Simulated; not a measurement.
`CCOC(=O)CC` + H₂ → `CCC(=O)OC` + CH₄  (hydrogenolysis of a C–C bond)

Isolated molecules relaxed with PBE0-D4/def2-TZVP; ΔE leaves out vibrations. CCSD(T)/CBS adds triple-zeta CCSD(T) − MP2 to the extrapolated MP2 energy (def2 sets, frozen cores). This one scheme is used for every species. Functionals use def2-TZVPP. Each species was taken in one conformer, which may not be the lowest.

`CCOC(=O)CC`:

Cartesian coordinates in Å:
```
C -0.869 1.078 -2.317
C 0.063 1.620 -1.261
O 0.730 0.563 -0.560
C 0.067 0.020 0.471
O -1.023 0.377 0.830
C 0.875 -1.078 1.106
C 0.171 -1.730 2.278
H -0.332 0.432 -3.015
H -1.681 0.510 -1.861
H -1.307 1.904 -2.883
H -0.476 2.238 -0.541
H 0.869 2.206 -1.705
H 1.837 -0.647 1.402
H 1.112 -1.804 0.322
H -0.049 -1.000 3.058
H -0.779 -2.170 1.969
H 0.792 -2.518 2.707
```

H₂:

```xyz
2

H    -0.158    0.262    0.214
H     0.158   -0.262   -0.214
```

`CCC(=O)OC`:

Cartesian coordinates in Å:
```
C -1.070 1.850 0.821
C 0.169 1.161 0.288
C -0.070 -0.280 -0.068
O -1.116 -0.862 0.028
O 1.054 -0.857 -0.518
C 0.929 -2.226 -0.885
H -1.436 1.356 1.722
H -0.853 2.892 1.063
H -1.877 1.827 0.087
H 0.990 1.189 1.011
H 0.554 1.659 -0.607
H 1.915 -2.534 -1.227
H 0.617 -2.827 -0.030
H 0.195 -2.346 -1.683
```

CH₄:

Z-matrix (Å, degrees):
```
C
H 1 1.090
H 1 1.090 2 109.5
H 1 1.090 2 109.5 3 -120.0
H 1 1.090 2 109.5 3 120.0
```

```tsv
level	ΔE (kJ/mol)
B2PLYP	-63.4
PBE0	-62.7
CCSD(T)/def2-TZVPP	-57.1
SCS-MP2/def2-QZVPP	-57.8
```

Q: What does CCSD(T)/CBS give? (Best estimate.)

A: Computed: -56.1 kJ/mol. The listed levels differ from it by -7.3, -6.6, -1.0, -1.7 kJ/mol.

Largest T1 diagnostic among the species: 0.013.

The D4 term adds +8.5 kJ/mol with B3LYP and +4.8 kJ/mol with PBE0; it sums over pairs of atoms, weighted by their polarisabilities, and B3LYP, whose exchange is more repulsive, gets the larger term. In def2-TZVPP, CCSD(T) changes the Hartree–Fock value by +18.9 kJ/mol (the triples alone add +3.9 kJ/mol) and MP2 changes it by +21.5 kJ/mol.

B3LYP here is the variant with VWN-RPA as its local correlation; programs differ in this.

CCSD(T)/CBS has its own doubt, a few kJ/mol and more with outer-core shells, so smaller differences from it don't rank the levels.

Wall times of runs on species here (2 to 17 atoms): PBE0-D4/def2-TZVP vibrational analysis (3 runs), 0.15 s to 2.1 min each on 2 threads, plus one NVIDIA H100 GPU for one of the runs; PBE0-D4/def2-TZVPP single point (4 runs), 0.05 to 8.5 s each on 2 threads, plus one NVIDIA H100 GPU for one of the runs; CCSD(T)/def2-TZVPP single point (4 runs), 0.1 to 30 s each on 2 threads, plus one NVIDIA H100 GPU for 2 of the runs; PBE0-D4/def2-TZVP relaxation (4 runs), 0.15 to 57 s each on 2 threads, plus one NVIDIA H100 GPU for 2 of the runs. The processor was AMD EPYC 7R13 (where recorded). Some hosts and some GPUs were shared with other jobs. The program was a development build.
